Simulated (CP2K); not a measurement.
# GFN2-xTB run of C2HClF2 (SMILES FC(F)=CCl)

What is the vertical ionisation energy of C2HClF2 at GFN2-xTB? 

Program for the calculation: CP2K 2026.2.

3 further runs of the same task are left out: 1 that didn't finish, 2 set aside as unsound or not needed.

### Step 1. The structure to begin with

C2HClF2 has 6 atoms, charge 0, and is taken as a singlet. As SMILES, `FC(F)=CCl`. The shape is that of a GFN2-xTB optimisation.

Bond lengths: F1–C2 1.327 Å, C2–F3 1.321 Å, C2–C4 1.323 Å, C4–Cl5 1.712 Å, C4–H6 1.077 Å. Angles: F1–C2–F3 110.3°, F1–C2–C4 123.1°, F3–C2–C4 126.7°, C2–C4–Cl5 122.7°, C2–C4–H6 120.5°, Cl5–C4–H6 116.8°.

### Step 2. Energy and forces at GFN2-xTB

Contents of gas.inp:

```
&GLOBAL
  PROJECT_NAME gas
  RUN_TYPE ENERGY_FORCE
  PRINT_LEVEL MEDIUM
&END GLOBAL

&FORCE_EVAL
  METHOD QUICKSTEP
  &DFT
    CHARGE 0
    MULTIPLICITY 1
    &QS
      METHOD XTB
      EPS_DEFAULT 1.0E-10
      &XTB
        GFN_TYPE TBLITE
        &TBLITE
          METHOD GFN2
        &END TBLITE
        CHECK_ATOMIC_CHARGES F
      &END XTB
    &END QS
    # no periodic images
    &POISSON
      PERIODIC NONE
      POISSON_SOLVER ANALYTIC
    &END POISSON
    &SCF
      SCF_GUESS ATOMIC
      EPS_SCF 1.0E-07
      MAX_SCF 150
      ADDED_MOS 4
      &DIAGONALIZATION
        ALGORITHM STANDARD
      &END DIAGONALIZATION
      &MIXING
        METHOD DIRECT_P_MIXING
        ALPHA 0.4
      &END MIXING
      &SMEAR ON
        METHOD FERMI_DIRAC
        ELECTRONIC_TEMPERATURE [K] 300
      &END SMEAR
    &END SCF
    &PRINT
      &MOMENTS
        PERIODIC F
        REFERENCE COM
        MAX_MOMENT 1
      &END MOMENTS
      &MO ON
        ENERGIES T
        OCCUPATION_NUMBERS T
        NDIGITS 6
        &EACH
          QS_SCF 0
        &END EACH
        ADD_LAST NUMERIC
      &END MO
      &HIRSHFELD OFF
      &END HIRSHFELD
    &END PRINT
  &END DFT
  # atoms, cell and kinds
  &SUBSYS
    # vacuum box
    &CELL
      ABC [angstrom] 18 19.1 18.9
      PERIODIC NONE
    &END CELL
    &COORD
      UNIT bohr
      F      1.7140383    -1.5384449     2.5545696
      C      0.5034419    -1.0620639     0.4113745
      F      0.3755453    -3.1256637    -0.9862103
      C     -0.4151539     1.1906030    -0.1654077
      Cl    -1.9741591     1.7828054    -2.9367856
      H     -0.2037125     2.7527640     1.1224595
    &END COORD
    &TOPOLOGY
      &CENTER_COORDINATES
      &END CENTER_COORDINATES
    &END TOPOLOGY
  &END SUBSYS
  # extra output
  &PRINT
    &FORCES ON
    &END FORCES
  &END PRINT
&END FORCE_EVAL
```

Launch:

```
$ OMP_NUM_THREADS=1 cp2k.psmp -i gas.inp > gas.out 2>&1
```

The program printed:

```text
CP2K| version string:                                       CP2K version 2026.2
[...]
 GLOBAL| Method name                                                        CP2K
[...]
 GLOBAL| Run type                                                   ENERGY_FORCE
[...]
                             - Atoms:                                          6
[...]
                             - Spherical basis functions:                     26
[...]
 Number of electrons:                                                         30
[...]
  *** SCF run converged in    17 steps ***
[...]
  Fermi energy:                                                -0.29544120131746
[...]
 TB_DIPOLE| Moment [Debye]         -0.09120372       1.45595696       0.62582546
 TB_DIPOLE| Derivative [a.u.]       0.00000000       0.00000000       0.00000000
[...]
 ENERGY| Total FORCE_EVAL ( QS ) energy [hartree]            -18.768498930297163
 FORCES| Atomic forces [hartree/bohr]
 FORCES|   Atom     x               y               z               |f|
 FORCES|      1 -3.42489337E-05  5.66969842E-05 -4.65292039E-05   8.09475403E-05
 FORCES|      2 -5.78577975E-05 -2.49342646E-04 -1.93459609E-04   3.20851835E-04
 FORCES|      3  5.24814139E-05  1.41687624E-04  1.46517653E-04   2.10468773E-04
 FORCES|      4  5.81006261E-05  1.99088327E-05  1.44952902E-04   1.57427406E-04
 FORCES|      5 -1.66607494E-05  1.45130768E-05 -2.60084526E-05   3.41269626E-05
 FORCES|      6 -1.81455949E-06  1.65361274E-05 -2.54732896E-05   3.04240796E-05
 FORCES| Sum     3.12229050E-17 -5.37730396E-17  6.24771502E-17
 FORCES| Total atomic force                                       8.81464910E-17
[...]
```

Run time: 1.6 s. Hardware: 1 thread of AMD EPYC 7R43 (Zen 3), shared host; peak memory 0.18 GiB.

### Step 3. The doublet cation

Contents of molecule.inp:

```
&global
  project molecule
  run_type ENERGY_FORCE
  print_level MEDIUM
&end global
&force_eval
  method Quickstep
  &dft
    charge 1
    multiplicity 2
    unrestricted_kohn_sham T
    ! Quickstep
    &qs
      method XTB
      eps_default 1.0E-10
      &xtb
        gfn_type TBLITE
        &tblite
          method GFN2
        &end tblite
        check_atomic_charges F
      &end xtb
    &end qs
    ! cluster boundary conditions
    &poisson
      periodic NONE
      poisson_solver ANALYTIC
    &end poisson
    ! SCF settings
    &scf
      scf_guess ATOMIC
      eps_scf 1.0E-07
      max_scf 150
      added_mos 8
      &diagonalization
        algorithm STANDARD
      &end diagonalization
      &mixing
        method DIRECT_P_MIXING
        alpha 0.4
      &end mixing
      &smear ON
        method FERMI_DIRAC
        electronic_temperature [K] 300
      &end smear
    &end scf
    &print
      &moments
        periodic F
        reference COM
        max_moment 1
      &end moments
      &mo ON
        energies T
        occupation_numbers T
        ndigits 6
        &each
          qs_scf 0
        &end each
        add_last NUMERIC
      &end mo
      &hirshfeld OFF
      &end hirshfeld
    &end print
  &end dft
  &subsys
    ! vacuum box
    &cell
      abc 18 19.1 18.9
      periodic NONE
    &end cell
    &coord
      UNIT bohr
      F      1.7140383    -1.5384449     2.5545696
      C      0.5034419    -1.0620639     0.4113745
      F      0.3755453    -3.1256637    -0.9862103
      C     -0.4151539     1.1906030    -0.1654077
      Cl    -1.9741591     1.7828054    -2.9367856
      H     -0.2037125     2.7527640     1.1224595
    &end coord
    &topology
      &center_coordinates
      &end center_coordinates
    &end topology
  &end subsys
  ! extra output
  &print
    &forces ON
    &end forces
  &end print
&end force_eval
```

Launch:

```
$ OMP_NUM_THREADS=1 cp2k.psmp molecule.inp > molecule.out
```

The program printed:

```text
CP2K| version string:                                       CP2K version 2026.2
[...]
 GLOBAL| Method name                                                        CP2K
[...]
 GLOBAL| Run type                                                   ENERGY_FORCE
[...]
                             - Atoms:                                          6
[...]
                             - Spherical basis functions:                     26
[...]
 Number of electrons:                                                         15
[...]
  *** SCF run converged in    24 steps ***
[...]
  Fermi energy:                                                -0.69006790158295
[...]
 TB_DIPOLE| Moment [Debye]         -0.72108618       2.98083388       0.21935703
 TB_DIPOLE| Derivative [a.u.]       0.00000000       0.00000000       0.00000000
[...]
 ENERGY| Total FORCE_EVAL ( QS ) energy [hartree]            -18.212824475309148
 FORCES| Atomic forces [hartree/bohr]
 FORCES|   Atom     x               y               z               |f|
 FORCES|      1 -1.63736317E-02  7.90039535E-03 -2.81935774E-02   3.35468310E-02
 FORCES|      2  3.37666653E-02 -7.82845796E-02  2.37914520E-02   8.85138197E-02
 FORCES|      3  6.35735694E-04  2.59176154E-02  1.55947320E-02   3.02542991E-02
 FORCES|      4 -2.87709579E-02  4.20774697E-02 -3.38575424E-02   6.11932566E-02
 FORCES|      5  9.33890883E-03 -4.34369379E-03  1.61565713E-02   1.91603155E-02
 FORCES|      6  1.40327971E-03  6.73279293E-03  6.50836450E-03   9.46881740E-03
 FORCES| Sum     2.62376926E-17  1.15359111E-16  1.80411242E-16
 FORCES| Total atomic force                                       2.15741413E-16
[...]
```

It took 1.7 s on 1 thread of AMD EPYC 7R43 (Zen 3), shared host; peak memory 0.18 GiB.

### Step 4. Summary of results

At GFN2-xTB:

```
                                                  quantity         value
                             singlet C2HClF2: total energy  -18.76850 Eh
singlet C2HClF2: dipole moment (from atomic charges alone)        1.59 D
                              singlet C2HClF2: HOMO energy     -11.67 eV
                              singlet C2HClF2: LUMO energy      -7.14 eV
                            singlet C2HClF2: HOMO–LUMO gap       4.53 eV
                 singlet C2HClF2: largest force on an atom    0.016 eV/Å
                              doublet cation: total energy  -18.21282 Eh
        doublet cation: HOMO energy (highest over α and β)     -18.92 eV
         doublet cation: LUMO energy (lowest over α and β)     -18.63 eV
                  doublet cation: largest force on an atom    4.552 eV/Å
        vertical ionisation energy (to the doublet cation)     15.121 eV
```

What this shows: The vertical ionisation energy comes to 15.12 eV (1459 kJ/mol). No empirical shift is applied, and without it xTB methods put this difference several eV too high. The dipole (singlet C2HClF2) comes from point charges on the atoms alone, without atomic dipoles, so it is partial.
